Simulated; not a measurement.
Nudged elastic band run: H6N2Si

The input (input.yaml):

```yaml
crystal:
  periodic: [false, false, false]
  atoms:
    - { symbol: Si, position_ang: [-0.081663, -0.39708, -0.427008] }
    - { symbol: H, position_ang: [-1.305873, -1.235462, -0.511864] }
    - { symbol: H, position_ang: [0.906458, -0.642817, -1.509737] }
    - { symbol: "N", position_ang: [-0.61115, 1.228229, -0.665744] }
    - { symbol: "N", position_ang: [0.692027, -0.892173, 1.036061] }
    - { symbol: H, position_ang: [-1.4177, 1.593786, -0.181121] }
    - { symbol: H, position_ang: [0.040626, 1.967754, -0.882708] }
    - { symbol: H, position_ang: [1.624086, -0.57826, 1.265634] }
    - { symbol: H, position_ang: [0.153187, -1.043975, 1.876488] }
basis:
  gaussian: { orbitals: def2-mTZVP }
hamiltonian:
  xc: pbe0
  dispersion: d4
neb:
  order_check: false
  images: 7
  f_tol: 0.05
  max_iterations: 60
  initial_path: linear
  final_atoms:
    - { symbol: Si, position_ang: [1.18116289, 0.9914741, 0.19845984] }
    - { symbol: H, position_ang: [-0.28589603, -1.85077888, -1.27520303] }
    - { symbol: H, position_ang: [-0.6856535, -2.24075504, -1.76897536] }
    - { symbol: "N", position_ang: [-0.37008042, 1.59134067, -0.24962857] }
    - { symbol: "N", position_ang: [0.71110141, -0.40224284, 1.09813315] }
    - { symbol: H, position_ang: [-1.2755025, 1.1952381, -0.03207722] }
    - { symbol: H, position_ang: [-0.45507325, 2.42917859, -0.80515907] }
    - { symbol: H, position_ang: [1.40670232, -0.99575242, 1.5247911] }
    - { symbol: H, position_ang: [-0.22676292, -0.71770027, 1.30966016] }
```

Run as:

```bash
$ dft run input.yaml --threads 2 --pin off --max-ram 3072MiB --backend cpu --events-out ev --progress --plain --runs-dir out
```

Output, in part (warnings, iteration lines, the closing report on the highest movable image, with atoms numbered from 0):

```
NEB end point (image 0): max|allowed force component| = 2.743e-2 eV/Å (the criterion of neb.relax_end_points is 1.000e-2)
NEB end point (image 8): max|allowed force component| = 1.581e-2 eV/Å (the criterion of neb.relax_end_points is 1.000e-2)
NEB iter   1: max|band force component| = 8.405e0 eV/Å  barrier→ = 6.6377 eV  barrier← = 5.2781 eV  Δτ_max = 0.2000 Å  (221 SCF iters)
NEB iter   2: max|band force component| = 5.202e0 eV/Å  barrier→ = 3.9979 eV  barrier← = 2.6383 eV  Δτ_max = 0.2000 Å  (193 SCF iters)
NEB iter   3: max|band force component| = 2.804e0 eV/Å  barrier→ = 3.3614 eV  barrier← = 2.0018 eV  Δτ_max = 0.1891 Å  (198 SCF iters)
NEB iter   4: max|band force component| = 1.058e0 eV/Å  barrier→ = 3.1394 eV  barrier← = 1.7798 eV  Δτ_max = 0.1848 Å  (194 SCF iters)
NEB iter   5: max|band force component| = 9.621e-1 eV/Å  barrier→ = 2.8616 eV  barrier← = 1.5020 eV  Δτ_max = 0.1008 Å  (196 SCF iters)
NEB iter   6: max|band force component| = 8.416e-1 eV/Å  barrier→ = 2.6990 eV  barrier← = 1.3393 eV  Δτ_max = 0.1044 Å  (193 SCF iters)
NEB iter   7: max|band force component| = 6.847e-1 eV/Å  barrier→ = 2.5625 eV  barrier← = 1.2029 eV  Δτ_max = 0.1968 Å  (196 SCF iters)
NEB iter   8: max|band force component| = 1.494e0 eV/Å  barrier→ = 2.5229 eV  barrier← = 1.1633 eV  CI = image 3  Δτ_max = 0.2000 Å  (197 SCF iters)
NEB iter   9: max|band force component| = 1.440e0 eV/Å  barrier→ = 2.7189 eV  barrier← = 1.3593 eV  CI = image 3  Δτ_max = 0.2000 Å  (189 SCF iters)
NEB iter  10: max|band force component| = 1.969e0 eV/Å  barrier→ = 3.2733 eV  barrier← = 1.9137 eV  CI = image 3  Δτ_max = 0.1308 Å  (185 SCF iters)
NEB iter  11: max|band force component| = 1.214e0 eV/Å  barrier→ = 3.2884 eV  barrier← = 1.9288 eV  CI = image 3  Δτ_max = 0.1694 Å  (189 SCF iters)
NEB iter  12: max|band force component| = 9.557e-1 eV/Å  barrier→ = 3.1231 eV  barrier← = 1.7634 eV  CI = image 3  Δτ_max = 0.1089 Å  (190 SCF iters)
NEB iter  13: max|band force component| = 8.164e-1 eV/Å  barrier→ = 3.2173 eV  barrier← = 1.8577 eV  CI = image 3  Δτ_max = 0.1308 Å  (188 SCF iters)
NEB iter  14: max|band force component| = 2.015e-1 eV/Å  barrier→ = 3.1509 eV  barrier← = 1.7913 eV  CI = image 3  Δτ_max = 0.0550 Å  (185 SCF iters)
NEB iter  15: max|band force component| = 7.672e-2 eV/Å  barrier→ = 3.1423 eV  barrier← = 1.7826 eV  CI = image 3  Δτ_max = 0.0335 Å  (185 SCF iters)
NEB iter  16: max|band force component| = 5.512e-2 eV/Å  barrier→ = 3.1418 eV  barrier← = 1.7822 eV  CI = image 3  Δτ_max = 0.0153 Å  (179 SCF iters)
NEB iter  17: max|band force component| = 3.465e-2 eV/Å  barrier→ = 3.1416 eV  barrier← = 1.7819 eV  CI = image 3  Δτ_max = 0.0000 Å  (348 SCF iters)
Total energy: -10947.83885532 eV, -402.3256572214 hartree
Atom 0 at     0.509738    -0.029233    -0.419365 Å, force    -0.013638     0.005915     0.016050 eV/Å
Atom 1 at    -0.658397    -1.147207    -0.978695 Å, force    -0.005651    -0.004012     0.007004 eV/Å
Atom 2 at     0.289915    -1.034067    -1.546021 Å, force     0.004277    -0.010009    -0.021468 eV/Å
Atom 3 at    -0.579405     1.298492    -0.568580 Å, force     0.011734     0.007950    -0.023455 eV/Å
Atom 4 at     0.668243    -0.844184     1.091937 Å, force     0.023522    -0.008276    -0.001411 eV/Å
Atom 5 at    -1.481833     1.358000    -0.123416 Å, force    -0.000564    -0.003258     0.006980 eV/Å
Atom 6 at    -0.202324     2.212056    -0.762959 Å, force    -0.008949     0.008544     0.007383 eV/Å
Atom 7 at     1.546590    -0.780755     1.581268 Å, force    -0.003238    -0.004812     0.009243 eV/Å
Atom 8 at    -0.092529    -1.033101     1.725830 Å, force    -0.007493     0.007958    -0.000327 eV/Å
Dipole moment:    -0.144965     0.196572     0.352558 e Å
```

It converged. Neighbouring images differ by up to 1.5 eV, so the band resolves the path poorly. Another band between the same ends (7 images) ends at a top of the same energy, where a vibrational analysis finds 1 clearly imaginary mode. The orbitals stay closed-shell, which can raise the energy where a bond breaks towards radicals; this wasn't checked here.

Final band (atoms are numbered from 1 in the order of the input):

| image | path coordinate (Å) | energy (eV) | Si1–H2 (Å) | Si1–H3 (Å) | H2–H3 (Å) |
| --- | --- | --- | --- | --- | --- |
| 0 | 0.00 | 0.00 | 1.49 | 1.49 | 2.50 |
| 1 | 0.51 | 0.29 | 1.47 | 1.47 | 2.20 |
| 2 | 1.03 | 1.62 | 1.49 | 1.45 | 1.65 |
| 3 | 1.54 | 3.14 | 1.71 | 1.53 | 1.11 |
| 4 | 2.29 | 1.94 | 2.38 | 2.18 | 0.76 |
| 5 | 3.04 | 1.45 | 3.05 | 2.92 | 0.74 |
| 6 | 3.79 | 1.37 | 3.81 | 3.21 | 0.74 |
| 7 | 4.54 | 1.37 | 3.49 | 3.86 | 0.74 |
| 8 | 5.29 | 1.36 | 3.52 | 4.22 | 0.75 |

Time of the run: 2.3 min on 2 threads of Arm Neoverse V2, with other jobs on the host, peak memory 0.14 GiB.
